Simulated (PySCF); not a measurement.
PySCF input for diphosphorus anion (P2), SMILES P#P (connectivity only; charge and spin as stated), charge -1, multiplicity 2, ωB97X/def2-TZVPD. Geometry optimised at r2SCAN-D4/def2-TZVPD. The multiplicity is an assumed one; other spin states were not compared.

```python
import numpy as np
from pyscf import gto, scf, dft, lo
from pyscf.data import radii
from pyscf.prop.polarizability import uks as pol

mol = gto.M(
    atom='''
    P     0.00000000    0.00000000   -0.98686829
    P     0.00000000    0.00000000    0.98686829
    ''',
    basis='def2-TZVPD',
    charge=-1,
    spin=1,
    max_memory=1600,
    verbose=4,
)
mf = dft.UKS(mol, xc='wb97x').density_fit(auxbasis='def2-universal-jkfit')
mf.grids.level = 3
mf.conv_tol = 1e-10
mf.max_cycle = 100
mf.kernel()
fine, coarse = mf.grids, dft.Grids(mol).set(level=1).build(with_non0tab=True)
for _ in range(3):  # follow internal instabilities
    mf.grids = coarse
    mo, _, stable, _ = mf.stability(return_status=True, nroots=4)
    mf.grids = fine
    if stable:
        break
    mf.kernel(mf.make_rdm1(mo, mf.mo_occ))
mf.analyze()

# [left out here: the lines that compute and print the populations, bond orders and multipoles]
```

It prints:

```
[...]
MO #24  energy= 0.374126742928893  | 0.372818472086094  occ= 0 | 0
MO #25  energy= 0.376961337055836  | 0.374249050624995  occ= 0 | 0
MO #26  energy= 0.381884134218354  | 0.387576088404037  occ= 0 | 0
MO #27  energy= 0.387156349936678  | 0.39008107483212   occ= 0 | 0
MO #28  energy= 0.41734120733655   | 0.414881521278923  occ= 0 | 0
MO #29  energy= 0.418192789458724  | 0.415195264595682  occ= 0 | 0
MO #30  energy= 0.451186212133914  | 0.451236626592287  occ= 0 | 0
MO #31  energy= 0.502089404291129  | 0.504511224671795  occ= 0 | 0
MO #32  energy= 0.506703921055455  | 0.515472127858125  occ= 0 | 0
MO #33  energy= 0.608617336180199  | 0.609967511366362  occ= 0 | 0
MO #34  energy= 0.653837424871269  | 0.657717136218996  occ= 0 | 0
MO #35  energy= 0.654871427156574  | 0.663474194304338  occ= 0 | 0
MO #36  energy= 0.65997691968799   | 0.677846588750563  occ= 0 | 0
MO #37  energy= 0.677406286919038  | 0.691615881065038  occ= 0 | 0
MO #38  energy= 0.678266512721103  | 0.691792422761217  occ= 0 | 0
MO #39  energy= 0.709213816588289  | 0.709241674619087  occ= 0 | 0
MO #40  energy= 0.714277339477319  | 0.717248557970399  occ= 0 | 0
MO #41  energy= 0.756817098363561  | 0.762192768465138  occ= 0 | 0
MO #42  energy= 0.773866779162604  | 0.796770372663116  occ= 0 | 0
MO #43  energy= 0.775049378542404  | 0.797128428874561  occ= 0 | 0
MO #44  energy= 0.89277760486379   | 0.898368874808904  occ= 0 | 0
MO #45  energy= 0.894300875554689  | 0.914899813206429  occ= 0 | 0
MO #46  energy= 0.910575665732093  | 0.917189335134965  occ= 0 | 0
MO #47  energy= 1.02323831075586   | 1.03098693359825   occ= 0 | 0
MO #48  energy= 1.1940993323257    | 1.19735988373571   occ= 0 | 0
MO #49  energy= 1.52475034121108   | 1.53599569019708   occ= 0 | 0
MO #50  energy= 1.5259182894223    | 1.53955049326134   occ= 0 | 0
MO #51  energy= 1.54027414956672   | 1.54951073844496   occ= 0 | 0
MO #52  energy= 1.58256842169045   | 1.58530169128292   occ= 0 | 0
MO #53  energy= 1.58580506036911   | 1.59871028615433   occ= 0 | 0
MO #54  energy= 1.62054918462721   | 1.64240715581474   occ= 0 | 0
MO #55  energy= 1.62058824246584   | 1.64252740977643   occ= 0 | 0
MO #56  energy= 1.67741332904461   | 1.68495664200854   occ= 0 | 0
MO #57  energy= 1.67745161087691   | 1.68545567023454   occ= 0 | 0
MO #58  energy= 1.68313134904311   | 1.68547734144765   occ= 0 | 0
MO #59  energy= 1.6895489213299    | 1.69755291602525   occ= 0 | 0
MO #60  energy= 1.70944515455031   | 1.71695842507279   occ= 0 | 0
MO #61  energy= 1.70992117333003   | 1.71762989600793   occ= 0 | 0
MO #62  energy= 1.72867148613162   | 1.75263402495144   occ= 0 | 0
MO #63  energy= 1.72872777970012   | 1.75263684583272   occ= 0 | 0
MO #64  energy= 1.75316863088205   | 1.75849770889336   occ= 0 | 0
MO #65  energy= 1.79530493980208   | 1.79983938852328   occ= 0 | 0
MO #66  energy= 1.79849981660623   | 1.81672482205577   occ= 0 | 0
MO #67  energy= 1.85304470265236   | 1.85821922556513   occ= 0 | 0
MO #68  energy= 1.85562466911327   | 1.85851768353632   occ= 0 | 0
MO #69  energy= 1.86180686323811   | 1.87299789267974   occ= 0 | 0
MO #70  energy= 1.96592106851914   | 1.97058383943217   occ= 0 | 0
MO #71  energy= 1.96806119826455   | 1.98702214154839   occ= 0 | 0
MO #72  energy= 1.98155168055186   | 1.99665129405436   occ= 0 | 0
MO #73  energy= 1.98290871226311   | 1.99764378550304   occ= 0 | 0
MO #74  energy= 2.05092701624509   | 2.06227791409414   occ= 0 | 0
MO #75  energy= 2.48374130862693   | 2.48731486689186   occ= 0 | 0
MO #76  energy= 2.48803790484153   | 2.50441077952796   occ= 0 | 0
MO #77  energy= 2.62369380119132   | 2.62715635079956   occ= 0 | 0
MO #78  energy= 2.63342527329299   | 2.63862515014447   occ= 0 | 0
MO #79  energy= 7.53108449821967   | 7.53373340991678   occ= 0 | 0
MO #80  energy= 7.53844265332107   | 7.54655042335176   occ= 0 | 0
MO #81  energy= 7.70628448145914   | 7.70915355509852   occ= 0 | 0
MO #82  energy= 7.71350724215505   | 7.72205919756726   occ= 0 | 0
MO #83  energy= 7.81324467556727   | 7.81546715355334   occ= 0 | 0
MO #84  energy= 7.94729375647521   | 7.94952375651676   occ= 0 | 0
MO #85  energy= 13.5588382352669   | 13.5619095818141   occ= 0 | 0
MO #86  energy= 14.5946395484934   | 14.5978885751721   occ= 0 | 0

To work with the spin densities directly, `use mulliken_meta_spin()` only printing them here.

 ** Mulliken spin pop alpha/beta on meta-lowdin orthogonal AOs **
 ** Mulliken Spin Density (per AO)  **
spin_pop of  0 P 1s        0.00000
spin_pop of  0 P 2s        0.00011
spin_pop of  0 P 3s        0.00738
spin_pop of  0 P 4s       -0.00111
spin_pop of  0 P 5s       -0.00040
spin_pop of  0 P 6s       -0.00014
spin_pop of  0 P 2px       0.00002
spin_pop of  0 P 2py       0.00003
spin_pop of  0 P 2pz      -0.00000
spin_pop of  0 P 3px       0.20148
spin_pop of  0 P 3py       0.28582
spin_pop of  0 P 3pz      -0.00625
spin_pop of  0 P 4px       0.00200
spin_pop of  0 P 4py       0.00298
spin_pop of  0 P 4pz       0.00008
spin_pop of  0 P 5px       0.00021
spin_pop of  0 P 5py       0.00030
spin_pop of  0 P 5pz       0.00004
spin_pop of  0 P 6px       0.00002
spin_pop of  0 P 6py       0.00004
spin_pop of  0 P 6pz      -0.00001
spin_pop of  0 P 3dxy     -0.00017
spin_pop of  0 P 3dyz     -0.00033
spin_pop of  0 P 3dz^2     0.00057
spin_pop of  0 P 3dxz     -0.00038
spin_pop of  0 P 3dx2-y2   -0.00001
spin_pop of  0 P 4dxy      0.00001
spin_pop of  0 P 4dyz      0.00173
spin_pop of  0 P 4dz^2    -0.00003
spin_pop of  0 P 4dxz      0.00122
spin_pop of  0 P 4dx2-y2    0.00000
spin_pop of  0 P 5dxy     -0.00000
spin_pop of  0 P 5dyz      0.00284
spin_pop of  0 P 5dz^2     0.00000
spin_pop of  0 P 5dxz      0.00199
spin_pop of  0 P 5dx2-y2   -0.00000
spin_pop of  0 P 4f-3     -0.00002
spin_pop of  0 P 4f-2     -0.00002
spin_pop of  0 P 4f-1      0.00005
spin_pop of  0 P 4f+0     -0.00004
spin_pop of  0 P 4f+1      0.00002
spin_pop of  0 P 4f+2     -0.00000
spin_pop of  0 P 4f+3     -0.00002
spin_pop of  1 P 1s        0.00000
spin_pop of  1 P 2s        0.00011
spin_pop of  1 P 3s        0.00738
spin_pop of  1 P 4s       -0.00111
spin_pop of  1 P 5s       -0.00040
spin_pop of  1 P 6s       -0.00014
spin_pop of  1 P 2px       0.00002
spin_pop of  1 P 2py       0.00003
spin_pop of  1 P 2pz      -0.00000
spin_pop of  1 P 3px       0.20148
spin_pop of  1 P 3py       0.28582
spin_pop of  1 P 3pz      -0.00625
spin_pop of  1 P 4px       0.00200
spin_pop of  1 P 4py       0.00298
spin_pop of  1 P 4pz       0.00008
spin_pop of  1 P 5px       0.00021
spin_pop of  1 P 5py       0.00030
spin_pop of  1 P 5pz       0.00004
spin_pop of  1 P 6px       0.00002
spin_pop of  1 P 6py       0.00004
spin_pop of  1 P 6pz      -0.00001
spin_pop of  1 P 3dxy     -0.00017
spin_pop of  1 P 3dyz     -0.00033
spin_pop of  1 P 3dz^2     0.00057
spin_pop of  1 P 3dxz     -0.00038
spin_pop of  1 P 3dx2-y2   -0.00001
spin_pop of  1 P 4dxy      0.00001
spin_pop of  1 P 4dyz      0.00173
spin_pop of  1 P 4dz^2    -0.00003
spin_pop of  1 P 4dxz      0.00122
spin_pop of  1 P 4dx2-y2    0.00000
spin_pop of  1 P 5dxy     -0.00000
spin_pop of  1 P 5dyz      0.00284
spin_pop of  1 P 5dz^2     0.00000
spin_pop of  1 P 5dxz      0.00199
spin_pop of  1 P 5dx2-y2   -0.00000
spin_pop of  1 P 4f-3     -0.00002
spin_pop of  1 P 4f-2     -0.00002
spin_pop of  1 P 4f-1      0.00005
spin_pop of  1 P 4f+0     -0.00004
spin_pop of  1 P 4f+1      0.00002
spin_pop of  1 P 4f+2     -0.00000
spin_pop of  1 P 4f+3     -0.00002
 ** Mulliken Spin Density (per atom)  **
spin density of  0 P =      0.50000
spin density of  1 P =      0.50000
 ** Mulliken pop alpha/beta on meta-lowdin orthogonal AOs **
 ** Mulliken pop       alpha | beta **
pop of  0 P 1s        0.99999 | 0.99999
pop of  0 P 2s        0.99934 | 0.99923
pop of  0 P 3s        0.89074 | 0.88336
pop of  0 P 4s        0.01037 | 0.01147
pop of  0 P 5s        0.00077 | 0.00117
pop of  0 P 6s        0.00021 | 0.00035
pop of  0 P 2px       0.99991 | 0.99989
pop of  0 P 2py       0.99992 | 0.99990
pop of  0 P 2pz       0.99993 | 0.99993
pop of  0 P 3px       0.69350 | 0.49202
pop of  0 P 3py       0.77756 | 0.49174
pop of  0 P 3pz       0.58942 | 0.59567
pop of  0 P 4px       0.00324 | 0.00124
pop of  0 P 4py       0.00435 | 0.00136
pop of  0 P 4pz       0.00169 | 0.00161
pop of  0 P 5px       0.00025 | 0.00004
pop of  0 P 5py       0.00034 | 0.00004
pop of  0 P 5pz       0.00011 | 0.00008
pop of  0 P 6px       0.00016 | 0.00014
pop of  0 P 6py       0.00020 | 0.00016
pop of  0 P 6pz       0.00008 | 0.00009
pop of  0 P 3dxy      0.00015 | 0.00032
pop of  0 P 3dyz      0.00601 | 0.00634
pop of  0 P 3dz^2     0.00637 | 0.00579
pop of  0 P 3dxz      0.00586 | 0.00623
pop of  0 P 3dx2-y2    0.00000 | 0.00001
pop of  0 P 4dxy      0.00001 | 0.00000
pop of  0 P 4dyz      0.00174 | 0.00002
pop of  0 P 4dz^2     0.00007 | 0.00010
pop of  0 P 4dxz      0.00123 | 0.00001
pop of  0 P 4dx2-y2    0.00000 | 0.00000
pop of  0 P 5dxy      0.00000 | 0.00000
pop of  0 P 5dyz      0.00289 | 0.00005
pop of  0 P 5dz^2     0.00007 | 0.00007
pop of  0 P 5dxz      0.00204 | 0.00005
pop of  0 P 5dx2-y2    0.00000 | 0.00000
pop of  0 P 4f-3      0.00000 | 0.00002
pop of  0 P 4f-2      0.00001 | 0.00003
pop of  0 P 4f-1      0.00042 | 0.00037
pop of  0 P 4f+0      0.00066 | 0.00071
pop of  0 P 4f+1      0.00037 | 0.00035
pop of  0 P 4f+2      0.00000 | 0.00000
pop of  0 P 4f+3      0.00000 | 0.00002
pop of  1 P 1s        0.99999 | 0.99999
pop of  1 P 2s        0.99934 | 0.99923
pop of  1 P 3s        0.89074 | 0.88336
pop of  1 P 4s        0.01037 | 0.01147
pop of  1 P 5s        0.00077 | 0.00117
pop of  1 P 6s        0.00021 | 0.00035
pop of  1 P 2px       0.99991 | 0.99989
pop of  1 P 2py       0.99992 | 0.99990
pop of  1 P 2pz       0.99993 | 0.99993
pop of  1 P 3px       0.69350 | 0.49202
pop of  1 P 3py       0.77756 | 0.49174
pop of  1 P 3pz       0.58942 | 0.59567
pop of  1 P 4px       0.00324 | 0.00124
pop of  1 P 4py       0.00435 | 0.00136
pop of  1 P 4pz       0.00169 | 0.00161
pop of  1 P 5px       0.00025 | 0.00004
pop of  1 P 5py       0.00034 | 0.00004
pop of  1 P 5pz       0.00011 | 0.00008
pop of  1 P 6px       0.00016 | 0.00014
pop of  1 P 6py       0.00020 | 0.00016
pop of  1 P 6pz       0.00008 | 0.00009
pop of  1 P 3dxy      0.00015 | 0.00032
pop of  1 P 3dyz      0.00601 | 0.00634
pop of  1 P 3dz^2     0.00637 | 0.00579
pop of  1 P 3dxz      0.00586 | 0.00623
pop of  1 P 3dx2-y2    0.00000 | 0.00001
pop of  1 P 4dxy      0.00001 | 0.00000
pop of  1 P 4dyz      0.00174 | 0.00002
pop of  1 P 4dz^2     0.00007 | 0.00010
pop of  1 P 4dxz      0.00123 | 0.00001
pop of  1 P 4dx2-y2    0.00000 | 0.00000
pop of  1 P 5dxy      0.00000 | 0.00000
pop of  1 P 5dyz      0.00289 | 0.00005
pop of  1 P 5dz^2     0.00007 | 0.00007
pop of  1 P 5dxz      0.00204 | 0.00005
pop of  1 P 5dx2-y2    0.00000 | 0.00000
pop of  1 P 4f-3      0.00000 | 0.00002
pop of  1 P 4f-2      0.00001 | 0.00003
pop of  1 P 4f-1      0.00042 | 0.00037
pop of  1 P 4f+0      0.00066 | 0.00071
pop of  1 P 4f+1      0.00037 | 0.00035
pop of  1 P 4f+2      0.00000 | 0.00000
pop of  1 P 4f+3      0.00000 | 0.00002
In total            16.00000 | 15.00000
 [note: PySCF takes these on meta-Lowdin orbitals]
 ** Mulliken atomic charges   ( Nelec_alpha | Nelec_beta ) **
charge of  0P =     -0.50000  (     8.00000      7.50000 )
charge of  1P =     -0.50000  (     8.00000      7.50000 )

WARN: System has nonzero charge -1; the dipole moment is origin-dependent.
Location of origin: [0. 0. 0.]

Dipole moment(X, Y, Z, Debye):  0.00000, -0.00000, -0.00000
Mulliken charges [-0.5 -0.5] spin [0.5 0.5]
lowdin charges [-0.5 -0.5] spin [0.5 0.5]
meta_lowdin charges [-0.5 -0.5] spin [0.5 0.5]
bond order P1-P2: Mayer 2.718, Wiberg (Lowdin) 3.868
dipole / D [ 0. -0. -0.] traceless quadrupole (Buckingham) / D A [[ 3.8799 -2.8086 -0.    ]
 [-2.8086  2.8889 -0.    ]
 [-0.     -0.     -6.7688]]
ESP charges [-0.5 -0.5]
Isotropic polarizability 76.5780883855
Polarizability anisotropy 46.3427783205
```

The calculation finished and met its thresholds. The odd electron occupies one of two degenerate π* orbitals, at an arbitrary angle about the bond, so this single determinant breaks the molecule's cylindrical symmetry. The split between px and py populations and the xx, yy and xy quadrupole components depend on that angle. The printed polarizability anisotropy uses only the diagonal of the tensor and leaves out its xy element (4.74 bohr³), so it is slightly below the full value.
